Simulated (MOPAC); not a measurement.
**BHSCl (SMILES S[B]Cl) at PM6**

What is the adiabatic ionisation energy of BHSCl at PM6? 

The calculation is run with MOPAC 23.2.5.

9 further runs of the same task are left out: 9 set aside as unsound or not needed.

## Step 1: Starting point

The species is BHSCl (4 atoms), meant as a doublet with charge 0. As SMILES, `S[B]Cl`. All atoms were displaced at random from a relaxed shape. The run starts from this shape.

Bond lengths: S1–B2 1.771 Å, B2–Cl3 1.725 Å, S1–H4 1.339 Å. Angles: S1–B2–Cl3 123.7°, B2–S1–H4 95.2°.

## Step 2: A structure relaxation at PM6

job.mop reads:

```
DISP UHF CYCLES=300 GNORM=0.05 PRECISE BONDS PM6 THREADS=1 AUX(PRECISION=6)
job BClHS
S[B]Cl
S 0.568328 1 -0.803168 1 0.522547 1
B -0.288222 1 0.482368 1 -0.343846 1
Cl -2.007255 1 0.603716 1 -0.422820 1
H 1.795093 1 -0.360502 1 0.217049 1
```

The run is started by

```sh
$ mopac job.mop
```

job.out (excerpt; [...] marks lines left out):

```text
MOPAC v23.2.5
PM6 CALCULATION RESULTS
[...]
 *  GNORM      - EXIT WHEN GRADIENT NORM DROPS BELOW 0.050
[...]
           Empirical Formula: H S B Cl  =     4 atoms
      MOLECULAR POINT GROUP   :   Cs
[...]
 CYCLE:     1 TIME:   0.012 TIME LEFT:  2.00D  GRAD.:    24.548 HEAT: -2.487967
[...]
 CYCLE:    16 TIME:   0.004 TIME LEFT:  2.00D  GRAD.:     0.016 HEAT: -4.642049
[...]
     SCF FIELD WAS ACHIEVED
[...]
                              SUM =         -4.64205 KCAL/MOL = FINAL HEAT OF FORMATION
          TOTAL ENERGY            =       -497.91770 EV
          ELECTRONIC ENERGY       =      -1006.80552 EV
          CORE-CORE REPULSION     =        508.88782 EV
          COSMO AREA              =        101.10 SQUARE ANGSTROMS
          COSMO VOLUME            =         85.42 CUBIC ANGSTROMS
          GRADIENT NORM           =          0.01627          =       0.00813 PER ATOM
          IONIZATION POTENTIAL    =          8.185948 EV
          ALPHA SOMO LUMO (EV)    =         -8.186 -0.506
          BETA  SOMO LUMO (EV)    =         -9.829 -1.113
          NO. OF ALPHA ELECTRONS  =          9
          NO. OF BETA  ELECTRONS  =          8
          MOLECULAR WEIGHT        =         79.3309         POINT GROUP:  Cs
[...]
                             CARTESIAN COORDINATES
   1    S        0.654888275    -0.821650093     0.540325205
   2    B       -0.386910144     0.332412173    -0.249651158
   3   Cl       -2.036789155     0.684005862    -0.476274227
   4    H        1.805261180    -0.241355278     0.125327928
           Empirical Formula: H S B Cl  =     4 atoms
      MOLECULAR POINT GROUP   :   Cs
[...]
              NET ATOMIC CHARGES AND DIPOLE CONTRIBUTIONS
  ATOM NO.   TYPE          CHARGE      No. of ELECS.   s-Pop       p-Pop       d-Pop
    1          S          -0.289100        6.2891     1.90698     4.24195     0.14017
    2          B           0.166777        2.8332     1.38800     1.44522
    3         Cl          -0.087633        7.0876     1.99030     5.09544     0.00190
    4          H           0.209956        0.7900     0.79004
 DIPOLE           X         Y         Z       TOTAL
 POINT-CHG.     1.459     0.876    -0.623     1.812
 HYBRID        -0.515    -0.477     0.337     0.778
 SUM            0.944     0.399    -0.287     1.064
[...]
                    (S**2)  =    0.762435
[...]
 * JOB ENDED NORMALLY *
[...]
```

Run time: 0.13 s. Hardware: 1 thread of Arm Neoverse N1, shared host.

The path in brief:

| step | energy from the first frame kept (eV) | largest force (eV/Å) |
| --- | --- | --- |
| 0 | 0.0000 | 0.8478 |
| 1 | -0.0242 | 0.7154 |
| 2 | -0.0457 | 0.4601 |
| 3 | -0.0760 | 0.4170 |
| 4 | -0.0852 | 0.2017 |
| 5 | -0.0864 | 0.1304 |
| 6 | -0.0882 | 0.1665 |
| 7 | -0.0904 | 0.2207 |
| 8 | -0.0927 | 0.1783 |
| 9 | -0.0931 | 0.0841 |
| 10 | -0.0933 | 0.0142 |
| 11 | -0.0933 | 0.0111 |
| 12 | -0.0934 | 0.0113 |
| 13 | -0.0934 | 0.0069 |
| 14 | -0.0934 | 0.0019 |
| 15 | -0.0934 | 0.0005 |

After the run. Bond lengths: S1–B2 1.744 Å, B2–Cl3 1.702 Å, S1–H4 1.354 Å. Angles: S1–B2–Cl3 140.9°, B2–S1–H4 94.9°.

## Step 3: The singlet cation: a structure relaxation at PM6

job.mop reads:

```
PM6 DISP GNORM=0.05 CYCLES=300 CHARGE=1 AUX(PRECISION=9) THREADS=1
optimise of BClHS

S      0.654888 +1    -0.821650 +1     0.540325 +1
B     -0.386910 +1     0.332412 +1    -0.249651 +1
Cl    -2.036789 +1     0.684006 +1    -0.476274 +1
H      1.805261 +1    -0.241355 +1     0.125328 +1
```

The run is started by

```sh
$ mopac job.mop
```

job.out (excerpt; [...] marks lines left out):

```text
MOPAC v23.2.5
PM6 CALCULATION RESULTS
[...]
 *  GNORM      - EXIT WHEN GRADIENT NORM DROPS BELOW 0.050
[...]
           Empirical Formula: H S B Cl  =     4 atoms
      MOLECULAR POINT GROUP   :   Cs
[...]
 CYCLE:     1 TIME:   0.004 TIME LEFT:  2.00D  GRAD.:    77.091 HEAT:  178.1373
[...]
 CYCLE:    17 TIME:   0.004 TIME LEFT:  2.00D  GRAD.:     0.033 HEAT:  168.6492
[...]
     SCF FIELD WAS ACHIEVED
[...]
                              SUM =        168.64923 KCAL/MOL = FINAL HEAT OF FORMATION
          TOTAL ENERGY            =       -490.40308 EV
          ELECTRONIC ENERGY       =      -1002.99317 EV
          CORE-CORE REPULSION     =        512.59009 EV
          COSMO AREA              =        100.05 SQUARE ANGSTROMS
          COSMO VOLUME            =         83.71 CUBIC ANGSTROMS
          GRADIENT NORM           =          0.03299          =       0.01650 PER ATOM
          IONIZATION POTENTIAL    =         15.428481 EV
          HOMO LUMO ENERGIES (EV) =        -15.428 -6.927
          NO. OF FILLED LEVELS    =          8
          MOLECULAR WEIGHT        =         79.3309         POINT GROUP:  Cs
[...]
                             CARTESIAN COORDINATES
   1    S        0.735784110    -0.801347789     0.538753387
   2    B       -0.596913555     0.066900715    -0.063162124
   3   Cl       -1.979303131     0.778242536    -0.544938359
   4    H        1.695822866    -0.045226625    -0.069310401
           Empirical Formula: H S B Cl  =     4 atoms
      MOLECULAR POINT GROUP   :   Cs
[...]
              NET ATOMIC CHARGES AND DIPOLE CONTRIBUTIONS
  ATOM NO.   TYPE          CHARGE      No. of ELECS.   s-Pop       p-Pop       d-Pop
    1          S           0.063534        5.9365     1.90201     3.86185     0.17261
    2          B           0.474521        2.5255     1.11089     1.41459
    3         Cl           0.229375        6.7706     1.99117     4.77679     0.00266
    4          H           0.232570        0.7674     0.76743
 DIPOLE           X         Y         Z       TOTAL
 POINT-CHG.     1.685     0.559    -0.488     1.841
 HYBRID         0.370    -0.495     0.358     0.714
 SUM            2.055     0.064    -0.130     2.060
[...]
 * JOB ENDED NORMALLY *
[...]
```

Wall time 0.08 s (1 thread of Arm Neoverse N1, shared host).

The path in brief:

| step | energy from the first frame kept (eV) | largest force (eV/Å) |
| --- | --- | --- |
| 0 | 0.0000 | 2.4009 |
| 1 | -0.1922 | 2.2360 |
| 2 | -0.2333 | 2.1242 |
| 3 | -0.3149 | 0.5761 |
| 4 | -0.3591 | 0.4480 |
| 5 | -0.3715 | 0.4362 |
| 6 | -0.3792 | 0.2861 |
| 7 | -0.3885 | 0.3132 |
| 8 | -0.3954 | 0.3393 |
| 9 | -0.4031 | 0.2466 |
| 10 | -0.4073 | 0.1241 |
| 11 | -0.4100 | 0.0548 |
| 12 | -0.4112 | 0.0545 |
| 13 | -0.4114 | 0.0329 |
| 14 | -0.4114 | 0.0040 |
| 15 | -0.4114 | 0.0016 |
| 16 | -0.4114 | 0.0011 |

After the run. Bond lengths: S1–B2 1.701 Å, B2–Cl3 1.628 Å, S1–H4 1.365 Å. Angles: S1–B2–Cl3 173.4°, B2–S1–H4 96.4°.

## Step 4: Results

At PM6:

| quantity | value |
| --- | --- |
| run 1, PM6: total energy at the end | -18.29814 Eh |
| run 1, PM6: dipole moment | 1.06 D |
| run 1, PM6: HOMO energy (over α and β) | -8.19 eV |
| run 1, PM6: LUMO energy (over α and β) | -1.11 eV |
| run 1, PM6: heat of formation | -4.6 kcal/mol |
| run 1, PM6: ⟨S²⟩ | 0.762 |
| singlet cation: total energy at the end | -18.02198 Eh |
| singlet cation: HOMO energy | -15.43 eV |
| singlet cation: LUMO energy | -6.93 eV |
| singlet cation: HOMO–LUMO gap | 8.50 eV |
| singlet cation: heat of formation | 168.6 kcal/mol |
| adiabatic ionisation energy (to the singlet cation, no zero-point term) | 7.515 eV |

What this shows: The adiabatic ionisation energy (to the singlet cation, no zero-point term) is 7.51 eV (173 kcal/mol). The optimisation (run 1, PM6) took 15 steps and changed the energy by -0.093 eV. The optimisation (singlet cation) took 16 steps and changed the energy by -0.411 eV.
